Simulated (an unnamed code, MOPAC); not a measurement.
Bonds to the group Y in adamantane-like cage (HGe)3(YGe)O6. Isolated molecules, 0 K electronic values unless said otherwise. Each species was relaxed from one start; no search for lower structures was made at this level. Strings in code marks are SMILES.

Quantity: electronic energy of homolysis of the metal–ligand bond (relaxed doublet parts, no counterpoise, zero-point or spin–orbit term), in kcal/mol. HF references are unrestricted for open shells and restricted for singlets. Semi-empirical values (MOPAC) are differences of heats of formation. In def2-SVP and cc-pVDZ the basis set superposition error makes bonds too strong.

Level 1: frozen-core CCSD(T)/def2-SVP // PBE0-D3(BJ)/def2-SVP (unnamed code)
Level 2: PBE-D3(BJ)/def2-SVP // PBE0-D3(BJ)/def2-SVP (unnamed code)
Level 3: frozen-core MP2/def2-SVP // PBE0-D3(BJ)/def2-SVP (unnamed code)
Level 4: AM1 // PBE0-D3(BJ)/def2-SVP (MOPAC)

| species | level 2 | level 3 | level 4 |
|---|---|---|---|
| isopropyl: adamantane-like cage (HGe)3(isopropylGe)O6 | 81.0 | 89.1 | 37.0 |
| ethyl: adamantane-like cage (HGe)3(ethylGe)O6 | 84.8 | 90.7 | 41.5 |
| trifluoromethyl: adamantane-like cage (HGe)3(trifluoromethylGe)O6 | 76.2 | 78.5 | 21.2 |
| vinyl: adamantane-like cage (HGe)3(vinylGe)O6 | 93.8 | 105.6 | 57.7 |

Problem. What does level 1 give for each?

Solution. 
- isopropyl: adamantane-like cage (HGe)3(isopropylGe)O6: 85.5
- ethyl: adamantane-like cage (HGe)3(ethylGe)O6: 87.6
- trifluoromethyl: adamantane-like cage (HGe)3(trifluoromethylGe)O6: 77.2
- vinyl: adamantane-like cage (HGe)3(vinylGe)O6: 96.8
